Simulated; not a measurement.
Input for the program: R-RI-MP2/aug-cc-pVQZ on H2O (SMILES O) with ghost functions. Files ending in .json are basis or fitting sets from the Basis Set Exchange.

Input:
```yaml
crystal:
  periodic: [false, false, false]
  atoms:
    - {symbol: O, position_ang: [0.13675347, 0.07344211, -0.50661807]}
    - {symbol: H, position_ang: [-0.67679926, 0.52212721, -0.75763626]}
    - {symbol: H, position_ang: [0.11647602, 0.04017528, 0.45891257]}
basis:
  gaussian:
    orbitals: aug-cc-pVQZ
    fitting: {mean_field: def2-universal-JKFIT, correlation: aug-cc-pVQZ-RIFIT.json}
    ghost_atoms:
      - {symbol: C, position_ang: [-0.31493955, -0.58443855, 2.81457201]}
      - {symbol: C, position_ang: [0.31338685, 0.58295074, 2.86477569]}
      - {symbol: H, position_ang: [-1.39442967, -0.65328000, 2.87638722]}
      - {symbol: H, position_ang: [0.22484403, -1.51824693, 2.71351758]}
      - {symbol: H, position_ang: [1.39300471, 0.65215899, 2.80695520]}
      - {symbol: H, position_ang: [-0.22673489, 1.51626397, 2.96956049]}
magnetization: {spin_polarized: false}
correlation: {method: mp2, electrons: outside_noble_gas}
scf: {lower_state_search: off}
```

Program output:

```
WARN dft: RAYON_NUM_THREADS=1 ignored (pool sized by the plan → 1); use --threads N
Functional definition: HF
these checks for a lower state are left out or cut short: stability, starts, cluster_reference, orbital_swaps, neighbouring_geometries, increment
integrals: 0.75 GiB planned
335 factors; integrals over basis functions are off by at most 3.7e0 eV
mean field: 1.22 GiB planned
mean field evaluation 1: about -2067.9593 eV, gradient 3.4e1 eV
mean field evaluation 2: about -2069.1053 eV, gradient 2.3e1 eV
mean field evaluation 4: about -2069.8452 eV, gradient 3.4e-1 eV
mean field -2069.84578997 eV, -76.0654297897 hartree, gradient 1.2e-6 eV, S^2 0.000000; 0 other end points of the search recorded, 0 dependent functions left out
1 core orbitals not correlated
984 factors; their error is unknown
reference -2069.84578997 eV, -76.0654297897 hartree; 4, 4 occupied and 511, 511 virtual orbitals, 984 factors
second order -7.79532943 eV of doubles, -0.00000000 eV of singles
Total energy: -2077.64111940 eV, -76.3519028623 hartree
Checks for a lower state left out: stability, starts, cluster_reference, orbital_swaps, neighbouring_geometries, increment
```

The calculation finished and met its thresholds.

Cost: roughly 4 core-seconds.
